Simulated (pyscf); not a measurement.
H₂Ga–AsH• (SMILES [GaH2][AsH]) → HGa=As• (SMILES [GaH]=[As]) + H₂ (SMILES [H][H]), an elimination (doublet surface; As–H, Ga–H broken, H–H formed). Single points on ωB97X-D3(BJ)/def2-SVP structures (PySCF, gas phase). Energies in kcal/mol from the reactant's lowest minimum found.

AM1 to PM7: differences of heats of formation from MOPAC, which are fitted to 298 K values and so differ in kind from electronic energies by zero-point and thermal terms. Open shells are spin-unrestricted. 

Task: In single points AM1 puts the saddle at -13.9 kcal/mol and the reaction energy at -7.2 kcal/mol. Should these be trusted to within a few kcal/mol? Compare with ωB97M-D3(BJ)/def2-TZVP.

Result: ωB97M-D3(BJ)/def2-TZVP gives ΔE‡ = 47.4 kcal/mol and ΔE = +23.4 kcal/mol. AM1 lies 61.3 kcal/mol under it in the barrier and 30.7 kcal/mol under it in the reaction energy, so on this step it does not hold to within 3.0 kcal/mol. At AM1 this geometry lies under both sides, so its ΔE‡ is no barrier of that level. ωB97M-D3(BJ)/def2-TZVP has limits of its own. At the saddle there is also a short Ga–H contact that neither side keeps. The same reactants have a lower exit, to [HGa–AsH₂]• (barrier +29.8 kcal/mol at ωB97M-D3(BJ)/def2-TZVP, against +47.4 kcal/mol here). HGa=As• lies 10.3 kcal/mol over its isomer [Ga=AsH]• (electronic energy, ωB97M-D3(BJ)/def2-TZVP). One saddle was located; it need not be the lowest between these sides. The term symbol of open-shell HGa=As• was not checked; spin-orbit terms are left out. In the def2 sets elements up to Kr have no core potential.
